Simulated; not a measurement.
Molecule: silicon monoxide triplet, SiO, charge 0, multiplicity 3. This is an excited triplet: at this geometry the singlet lies 4.23 eV lower at wB97M-V/def2-TZVPD. SMILES: O=[Si]

Atoms: Si1, O2. Bonds: Si1-O2.

Optimised bond lengths (Å) and angles (degrees) at several levels: HF/def2-TZVP with the program; SVWN5/def2-TZVP with the program; B3LYP-D3(BJ)/def2-TZVP with the program. All runs are unrestricted. HF settles on a π→π* triplet (dipole 0.93 D). The two DFT runs have dipoles of 2.5 and 2.6 D, which points to a different triplet, σ→π*, so the HF entry should not be read as the same state at another level.

```csv
coordinate,HF/def2-TZVP,SVWN5/def2-TZVP,B3LYP-D3(BJ)/def2-TZVP
Si1-O2,…,1.561,1.574
```

Task: Some entries are withheld; supply them.

Result: 
- Si1-O2, HF/def2-TZVP (π→π* triplet): 1.694
